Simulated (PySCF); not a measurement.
A species of formula C8H6N2 has this rotational fingerprint, computed with PySCF, PBE0-D3(BJ)/def2-SVP geometry optimisation, gas phase:

| Quantity | Value |
| --- | --- |
| Rotational constants | A = 3199, B = 1312, C = 930.5 MHz |
| Dipole components | \|μa\| = 0.00 D, \|μb\| = 4.12 D, \|μc\| = 0.00 D |
| Inertial defect | 0.00 u·Å² |
| κ | -0.66 |

Question: Which candidate fits, each taken in the one conformer that was computed?
A. `N#C[C@@]12CC=C[C@]1(C#N)C2`
B. `c1ccc2cnncc2c1`
C. `c1cnc2ncccc2c1`

Answer: C. It is c1cnc2ncccc2c1, an asymmetric top, point group C2v. The candidates at the same level (rigid rotor, commonest isotopes):

```json
{"SMILES": "N#C[C@@]12CC=C[C@]1(C#N)C2", "A (MHz)": "1691", "B (MHz)": "1582", "C (MHz)": "984.3", "μa (D)": "6.18", "μb (D)": "0.06", "μc (D)": "1.90", "Δ (u·Å²)": "-104.82", "point group": "–", "rotor": "asymmetric top"}
{"SMILES": "c1cnc2ncccc2c1", "A (MHz)": "3199", "B (MHz)": "1312", "C (MHz)": "930.5", "μa (D)": "0.00", "μb (D)": "4.12", "μc (D)": "0.00", "Δ (u·Å²)": "0.00", "point group": "C2v", "rotor": "asymmetric top"}
{"SMILES": "c1ccc2cnncc2c1", "A (MHz)": "3280", "B (MHz)": "1240", "C (MHz)": "899.9", "μa (D)": "5.08", "μb (D)": "0.00", "μc (D)": "0.00", "Δ (u·Å²)": "0.00", "point group": "C2v", "rotor": "asymmetric top"}
```

`c1ccc2cnncc2c1` has B 5 % too low; `N#C[C@@]12CC=C[C@]1(C#N)C2` has A 47 % too low. In the right answer the symmetry axis of this C2v structure is b, so μa and μc vanish by symmetry. No structure here is proved a minimum.

Cost: 3 timed runs behind this (PBE0-D3(BJ)/def2-SVP geometry optimisation; inputs of 16 atoms) took 54 to 68 s of wall time each, on one thread (processor not recorded).
